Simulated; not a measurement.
The volume per atom in a series of structures.

Cell A: Ba2YHO3 (I4mm), 7 atoms in the cell; this is a structure built by hand that this text hasn't matched to a measured one, k-point mesh 8×8×8 on the run's own vectors.
```
CELL_PARAMETERS angstrom
      0.00000    -4.41297     0.00000
      4.41297     0.00000     0.00000
     -2.20649     2.20649     6.79953
ATOMIC_POSITIONS crystal
  Y  0.01167 0.01167 0.02335
  O  0.49223 0.99223 0.98447
  O  0.99223 0.49223 0.98447
  O  0.17252 0.17252 0.34504
  H  0.83073 0.83073 0.66146
  Ba 0.36344 0.36344 0.72689
  Ba 0.63717 0.63717 0.27433
```

Cell B: Ba2YHO3 (Immm), 7 atoms in the cell; this is a structure built by hand that this text hasn't matched to a measured one, k-point mesh 8×8×8 on the run's own vectors.
```xyz
7
Lattice="0.0000 -4.4028 0.0000 4.2033 0.0000 0.0000 -2.1017 2.2014 6.8925" Properties=species:S:1:pos:R:3 pbc="T T T"
Y      0.0000     0.0000     0.0000
O      0.0000    -2.2014     0.0000
H      2.1017     0.0000     0.0000
O      0.0000     0.0000     2.2624
O      2.1017    -2.2014     4.6301
Ba     0.0000     0.0000     4.7930
Ba     2.1017    -2.2014     2.0995
```

Plane-wave PAW calculations with the program, its PAW set soft_1. Each column's cells are at rest at that level. Cells are local rest points, mostly with their start's symmetry. The meshes named are those of the closing points.

Values (Å³):

```csv
system,PBE
A,18.92
B,18.22
```

With PBE the value of A exceeds that of B by 0.7 Å³.
